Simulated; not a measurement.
# BH6Si2: structure from calculated spectroscopic constants

These gas-phase data were calculated for one isomer of BH6Si2 at BLYP-D3(BJ)/def2-SVP (harmonic, unscaled wavenumbers; equilibrium rotational constants with average atomic masses):

* rotational constants: 23.8, 2.542, 2.36 GHz
* all wavenumbers above 1500 cm⁻¹: 2544, 2176, 2153, 2138, 2118, 2118
* dipole moment: 1.68 D (PBE0/def2-TZVPD)

Candidates:

(1) `[SiH2]B[SiH3]`, a doublet
(2) `B[SiH][SiH3]`, a doublet

Q: Which candidate do the data belong to?

A: Candidate (1). 1 mode lies between 2350 and 2900 cm⁻¹, one for each B–H bond, while (2) has 2.

The same quantities for all candidates:

```tsv
	rotational constants (GHz)	wavenumbers above 1500 cm⁻¹	dipole (D)	E above the lowest, BLYP-D3(BJ)/def2-SVP (kcal/mol)
(1)	23.8, 2.542, 2.36	2544, 2176, 2153, 2138, 2118, 2118	1.68	2.6
(2)	18.87, 3.001, 2.671	2608, 2505, 2167, 2144, 2141, 2133	0.97	0.0
```

Harmonic stretches to hydrogen usually lie a few per cent above observed fundamentals. Each candidate is one conformer. Open shells are spin-unrestricted. Programs: an electronic-structure code.

Cost: 6 timed runs behind this (inputs of 9 atoms) needed 11 to 99 s of wall time each (median 53 s), on one thread of Intel Xeon Platinum 8259CL (Skylake/Cascade Lake). The hosts were shared with other jobs. The program was a development build.
